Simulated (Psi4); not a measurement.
# AlHClO (SMILES [O][AlH][Cl]) at UHF/aug-pcseg-3 (density fitting, sweep point 4)

Aim: the energy change on altering one bond length of AlHClO at UHF/aug-pcseg-3 (density fitting, sweep point 4), from 2 runs. 

The results are computed with Psi4 1.11.

## Step 1: The system as given

AlHClO: 4 atoms, total charge 0, spin state doublet. As SMILES, `[O][AlH][Cl]`. The coordinates come from a PBE0-D4/def2-TZVP relaxation.

Bond lengths: O1–Al2 1.729 Å, Al2–Cl3 2.081 Å, Al2–H4 1.566 Å. Angles: O1–Al2–Cl3 116.2°, O1–Al2–H4 118.8°, Cl3–Al2–H4 125.0°.

## Step 2: A single-point energy at UHF/aug-pcseg-3 (density fitting, sweep point 4)

alclho.inp reads:

```
memory 1600 MB

molecule {
  0 2
  O      0.290600    -1.035900     1.350600
  Al     0.118400     0.049000     0.015600
  Cl    -1.573200    -0.210600    -1.168800
  H      1.219700     1.137300    -0.217800
  symmetry c1
}

set basis aug-pcseg-3
set reference uhf
set puream true
set scf_type df
set maxiter 150

energy_value, wavefunction = energy("hf", return_wfn=True)
```

Started as:

```sh
$ psi4 -n 1 alclho.inp alclho.out
```

alclho.out, cut to the lines that bear on the results:

```text
[...]
  Running in c1 symmetry.
[...]
  Nuclear repulsion =  118.890581239465817
[...]
  Multiplicity = 2
[...]
  Nalpha       = 20
  Nbeta        = 19
[...]
    Number of basis functions: 312
[...]
   @DF-UHF iter   1:  -776.52717887597828   -7.24947e-01   2.42819e-03 DIIS/ADIIS
[...]
   @DF-UHF iter  15:  -776.99844460922111   -2.65987e-07   4.92229e-07 DIIS
[...]
   @S^2 Observed:                7.581182297E-01
[...]
    Orbital Energies [Eh]
    ---------------------
    Alpha Occupied:
       1A   -104.785582     2A    -58.463322     3A    -20.611336
       4A    -10.551754     5A     -8.018451     6A     -8.017613
       7A     -8.017613     8A     -4.923825     9A     -3.240686
      10A     -3.239003    11A     -3.237754    12A     -1.339971
      13A     -1.092739    14A     -0.648937    15A     -0.625500
      16A     -0.552742    17A     -0.551179    18A     -0.498085
      19A     -0.483588    20A     -0.471580
    Alpha Virtual:
      21A      0.017310    22A      0.019407    23A      0.021085
      24A      0.024816    25A      0.048803    26A      0.049063
[...]
  @DF-UHF Final Energy:  -776.99844460922111
   => Energetics <=
    Nuclear Repulsion Energy =            118.8905812394658170
    One-Electron Energy =               -1313.9793246933786577
    Two-Electron Energy =                 418.0902988446918016
    Total Energy =                       -776.9984446092211101
  UHF NO Occupations:
  HONO-2 :   18  A 1.9986097
  HONO-1 :   19  A 1.9980631
[...]
 Multipole Moments:
 ------------------------------------------------------------------------------------
     Multipole            Electronic (a.u.)      Nuclear  (a.u.)        Total (a.u.)
 ------------------------------------------------------------------------------------
 L = 1.  Multiply by 2.5417464519 to convert [e a0] to [Debye]
 Dipole X            :         -1.6507734            1.9511550            0.3003816
 Dipole Y            :         -0.5073888            0.9637097            0.4563209
 Dipole Z            :         -0.8783284            0.6403065           -0.2380219
 Magnitude           :                                                    0.5959130
[...]
```

It took 6.9 s on 1 thread of Intel Xeon 6975P-C (Granite Rapids), shared host; peak memory 0.57 GiB.

## Step 3: The distorted shape at the same level

input.inp reads:

```
memory 1.6 GB

molecule system {
  0 2
  O      0.325039    -1.252875     1.617594
  Al     0.118400     0.049000     0.015600
  Cl    -1.573200    -0.210600    -1.168800
  H      1.219700     1.137300    -0.217800
  symmetry c1
}

set {
  basis     aug-pcseg-3
  reference uhf
  puream    true
  scf_type  df
  maxiter   150
}

e_tot = energy("scf")
print_variables()
```

Started as:

```sh
$ psi4 -n 1 input.inp input.out
```

input.out, cut to the lines that bear on the results:

```text
[...]
  Running in c1 symmetry.
[...]
  Nuclear repulsion =  111.625426149871615
[...]
  Multiplicity = 2
[...]
  Nalpha       = 20
  Nbeta        = 19
[...]
    Number of basis functions: 312
[...]
   @DF-UHF iter   1:  -776.42904003032231   -7.96951e-01   2.42383e-03 ADIIS/DIIS
[...]
   @DF-UHF iter  16:  -776.96129409258856   -1.67773e-07   3.68976e-07 DIIS
[...]
   @S^2 Observed:                7.663324066E-01
[...]
    Orbital Energies [Eh]
    ---------------------
    Alpha Occupied:
       1A   -104.797794     2A    -58.505069     3A    -20.590250
       4A    -10.563669     5A     -8.030218     6A     -8.029524
       7A     -8.029443     8A     -4.958335     9A     -3.275875
      10A     -3.273597    11A     -3.271074    12A     -1.281719
      13A     -1.103253    14A     -0.604398    15A     -0.603669
      16A     -0.528137    17A     -0.510481    18A     -0.508833
      19A     -0.492705    20A     -0.478944
    Alpha Virtual:
      21A      0.014527    22A      0.018841    23A      0.019895
      24A      0.024026    25A      0.038845    26A      0.044402
[...]
  @DF-UHF Final Energy:  -776.96129409258856
   => Energetics <=
    Nuclear Repulsion Energy =            111.6254261498716147
    One-Electron Energy =               -1299.2286506409182039
    Two-Electron Energy =                 410.6419303984580438
    Total Energy =                       -776.9612940925885596
  UHF NO Occupations:
  HONO-2 :   18  A 1.9979549
  HONO-1 :   19  A 1.9955163
[...]
 Multipole Moments:
 ------------------------------------------------------------------------------------
     Multipole            Electronic (a.u.)      Nuclear  (a.u.)        Total (a.u.)
 ------------------------------------------------------------------------------------
 L = 1.  Multiply by 2.5417464519 to convert [e a0] to [Debye]
 Dipole X            :         -1.7329578            1.9576037            0.2246459
 Dipole Y            :         -0.1383968            0.9230810            0.7846841
 Dipole Z            :         -1.3528761            0.6903013           -0.6625747
 Magnitude           :                                                    1.0512851
[...]
```

It took 7.2 s on 1 thread of Intel Xeon 6975P-C (Granite Rapids), shared host; peak memory 0.57 GiB.

## Step 4: What came out

Level: UHF/aug-pcseg-3 (density fitting, sweep point 4).

| quantity | value |
| --- | --- |
| first shape: total energy | -776.99844 Eh |
| first shape: dipole moment | 1.51 D |
| first shape: HOMO energy (highest over α and β) | -12.74 eV |
| first shape: LUMO energy (lowest over α and β) | 0.47 eV |
| first shape: ⟨S²⟩ | 0.758 |
| distorted shape: total energy | -776.96129 Eh |
| distorted shape: dipole moment | 2.67 D |
| distorted shape: HOMO energy (highest over α and β) | -12.22 eV |
| distorted shape: LUMO energy (lowest over α and β) | 0.40 eV |
| distorted shape: ⟨S²⟩ | 0.766 |
| energy change with the O1–Al2 bond stretched from 1.729 to 2.075 Å | 1.011 eV |

With the O1–Al2 bond stretched from 1.729 to 2.075 Å the energy rises by 1.01 eV (98 kJ/mol). The first shape isn't relaxed at this level, so the change isn't measured from a minimum.
